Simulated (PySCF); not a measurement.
**BHClO (SMILES O[B]Cl) at UMP2/6-311++G(2d,2p)**

What is the vertical ionisation energy of BHClO at UMP2/6-311++G(2d,2p)? Input form: a Python script.

The results are computed with PySCF 2.14.0.

### 1 Starting point

BHClO: 4 atoms, total charge 0, spin state doublet. SMILES: `O[B]Cl`. The shape is that of a PBE0-D4/def2-TZVP optimisation.

Bond lengths: O1–B2 1.334 Å, B2–Cl3 1.740 Å, O1–H4 0.961 Å. Angles: O1–B2–Cl3 122.2°, B2–O1–H4 113.5°.

### 2 A single-point energy at UMP2/6-311++G(2d,2p)

Contents of calc.py:

```python
from pyscf import gto, mp

mol = gto.M(
    atom=[
    ('O', (0.545600, 0.191100, -0.589300)),
    ('B', (-0.429900, 0.065600, 0.312600)),
    ('Cl', (-0.557200, -1.323200, 1.352900)),
    ('H', (0.497000, 1.006200, -1.096500)),
],
    max_memory=1860,
    verbose=3,
    basis='6-311++g(2d,2p)',
    spin=1,
)

mf = mol.UHF()
mf.conv_tol = 1e-10
mf.kernel()
if not mf.converged:
    mf = mf.newton().run(mf.mo_coeff, mf.mo_occ)

pt = mp.MP2(mf, frozen=7).run()
e_tot = pt.e_tot
print('Final energy', e_tot)
```

Run with:

```console
$ OMP_NUM_THREADS=1 python calc.py
```

What it wrote:

```text
converged SCF energy = -559.709573201046  <S^2> = 0.75453922  2S+1 = 2.0045341
E(UMP2) = -560.149842409908  E_corr = -0.4402692088627
E(SCS-UMP2) = -560.134588866677  E_corr = -0.425015665631448
Final energy -560.1498424099084
```

Wall time 4.5 s (1 thread of Arm Neoverse V1, shared host); peak memory 0.26 GiB.

### 3 The singlet cation

Contents of input.py:

```python
from pyscf import gto, scf, mp

mol = gto.Mole()
mol.atom = '''
O      1.031035     0.361127    -1.113616
B     -0.812393     0.123966     0.590728
Cl    -1.052955    -2.500486     2.556610
H      0.939194     1.901442    -2.072085
'''
mol.verbose = 3
mol.basis = '6-311++g(2d,2p)'
mol.unit = 'bohr'
mol.charge = 1
mol.max_memory = 1860
mol.build()

mf = scf.RHF(mol)
mf.conv_tol = 1e-10
mf.kernel()
if not mf.converged:
    mf = mf.newton().run(mf.mo_coeff, mf.mo_occ)

pt = mp.MP2(mf, frozen=7).run()
etot = pt.e_tot
print('Final energy', etot)
```

Run with:

```console
$ OMP_NUM_THREADS=1 python input.py
```

What it wrote:

```text
converged SCF energy = -559.389527014003
E(RMP2) = -559.835624259222  E_corr = -0.446097245219374
E(SCS-RMP2) = -559.822238114843  E_corr = -0.432711100839632
Final energy -559.8356242592223
```

Wall time 2.5 s (1 thread of Arm Neoverse V1, shared host); peak memory 0.24 GiB.

### 4 What came out

Level: UMP2/6-311++G(2d,2p), 7 core orbitals frozen.

| quantity | value |
| --- | --- |
| doublet BHClO: total energy | -560.14984 Eh |
| doublet BHClO: dipole moment (Hartree–Fock density) | 2.25 D |
| doublet BHClO: HOMO energy (Hartree–Fock orbitals) (highest over α and β) | -9.77 eV |
| doublet BHClO: LUMO energy (Hartree–Fock orbitals) (lowest over α and β) | 0.84 eV |
| doublet BHClO: correlation energy (7 core orbitals frozen) | -440.3 mEh |
| doublet BHClO: ⟨S²⟩ of the reference determinant | 0.755 |
| singlet cation: total energy | -559.83562 Eh |
| singlet cation: HOMO energy (Hartree–Fock orbitals) | -19.94 eV |
| singlet cation: LUMO energy (Hartree–Fock orbitals) | -7.53 eV |
| singlet cation: HOMO–LUMO gap (Hartree–Fock orbitals) | 12.40 eV |
| singlet cation: correlation energy (7 core orbitals frozen) | -446.1 mEh |
| vertical ionisation energy (to the singlet cation) | 8.550 eV |

The vertical ionisation energy comes to 8.55 eV (197 kcal/mol). Only the singlet of the ionised species was computed; a triplet could lie lower.
